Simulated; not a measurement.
Compare A (`C=C(C)C(=O)Cl`) with its isomer B (`C=C(Cl)C(C)=O`).

Gas-phase electronic energies from the program, PBE0-D4/def2-TZVP geometries. CCSD(T)/CBS adds triple-zeta CCSD(T) − MP2 to the extrapolated MP2 energy (def2 sets, frozen cores). Functionals use def2-TZVPP. One conformer a species, not always the lowest.

**Question.** Which is lower in electronic energy at CCSD(T)/CBS, and by how much? (An estimate is asked.)

**Answer.** The calculation gave: A, by 30.5 kJ/mol.

**Question.** Give E(B) − E(A) in kJ/mol with r2SCAN-D4, PBE0-D4, ωB97M-V, MP2/def2-TZVPP, CCSD/def2-TZVPP, PBE-D4, HF/def2-TZVPP. (Best estimate.)

**Answer.** The calculation gave: r2SCAN-D4 39.7, PBE0-D4 34.8, ωB97M-V 32.7, MP2/def2-TZVPP 35.2, CCSD/def2-TZVPP 28.5, PBE-D4 40.1, HF/def2-TZVPP 23.8. None reverses the order clearly.

Largest T1 diagnostic: 0.014.

From PBE to PBE0 (25 % exact exchange), in def2-TZVPP and without D4, E(B) − E(A) moves by −5.3 kJ/mol. In def2-TZVPP, CCSD(T) changes the Hartree–Fock value by +8.0 kJ/mol (the triples alone add +3.2 kJ/mol) and MP2 changes it by +11.5 kJ/mol.

Wall-clock times of runs on species here (11 atoms): PBE-D4/def2-TZVPP single point (2 runs), 2.5 to 2.6 s each; CCSD(T)/def2-TZVPP single point (2 runs), 3.4 to 3.9 min each. They ran on 4 threads of Arm Neoverse V2. The hosts were shared, and the program was a development build.
